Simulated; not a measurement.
**Two structures, one formula**

Two relaxed structures of C$_{2}$H$_{3}$OS (charge +1), singlet (PBE0-D4/def2-TZVP; forces vanish, vibrations not checked).

A:

| atom | x (Å) | y (Å) | z (Å) |
| --- | --- | --- | --- |
| C1 | -1.1883 | -1.3663 | -0.8267 |
| C2 | -0.3639 | -0.9230 | -0.0539 |
| S3 | 0.7475 | -0.5157 | 1.0629 |
| O4 | 1.0320 | 1.2762 | 0.6825 |
| H5 | -1.9151 | -1.7635 | -1.5054 |
| H6 | 1.4309 | 1.4446 | -0.1903 |
| H7 | 0.2569 | 1.8477 | 0.8309 |

B:

```json
{"atom": "C1", "x (Å)": "-1.3595", "y (Å)": "-1.3792", "z (Å)": "-0.2696"}
{"atom": "C2", "x (Å)": "-0.2337", "y (Å)": "-0.8102", "z (Å)": "0.0172"}
{"atom": "S3", "x (Å)": "1.1909", "y (Å)": "-0.3001", "z (Å)": "0.3951"}
{"atom": "O4", "x (Å)": "1.1023", "y (Å)": "1.2891", "z (Å)": "0.2586"}
{"atom": "H5", "x (Å)": "-1.5859", "y (Å)": "-1.6841", "z (Å)": "-1.2917"}
{"atom": "H6", "x (Å)": "1.9645", "y (Å)": "1.6833", "z (Å)": "0.4800"}
{"atom": "H7", "x (Å)": "-2.1065", "y (Å)": "-1.5591", "z (Å)": "0.5042"}
```

Computed with an electronic-structure code (basis: def2-TZVPP); correlated methods freeze the cores. B3LYP uses VWN-RPA correlation.

(1) Which structure is lower at CCSD(T), and by how much? (Judge from chemistry; the value comes from the calculation.)

T1 diagnostic: at most 0.022.

## Answers

(1) By the calculation: B, by 110.3 kJ/mol (electronic energy, against the other). By their contacts, A is C₂H₃OS ([CH][C][S][OH2]), total charge +1 and B is C₂H₃OS ([CH2][C][S][OH]), total charge +1.

All methods give the same order:

```json
{"method": "PBE-D4", "E(B) − E(A) (kJ/mol)": "-125.7"}
{"method": "r2SCAN-D4", "E(B) − E(A) (kJ/mol)": "-131.5"}
{"method": "PBE0-D4", "E(B) − E(A) (kJ/mol)": "-124.7"}
{"method": "B3LYP-D4", "E(B) − E(A) (kJ/mol)": "-117.7"}
{"method": "wB97M-V", "E(B) − E(A) (kJ/mol)": "-113.6"}
{"method": "HF", "E(B) − E(A) (kJ/mol)": "-115.4"}
{"method": "MP2", "E(B) − E(A) (kJ/mol)": "-97.9"}
{"method": "CCSD", "E(B) − E(A) (kJ/mol)": "-109.8"}
{"method": "CCSD(T)", "E(B) − E(A) (kJ/mol)": "-110.3"}
```

Labels in which every atom is bracketed show which atoms are joined, not bond orders.

For scale, one of the runs: CCSD(T)/def2-TZVPP, 177 basis functions, launched by `dft run in.yaml --threads 2 --pin off --events-out ev --progress --plain --max-ram 4352MiB`. The run took 53 s on 2 CPU threads of an Intel Xeon Platinum 8175M (shared host), with 1.6 GiB of host memory at its peak.
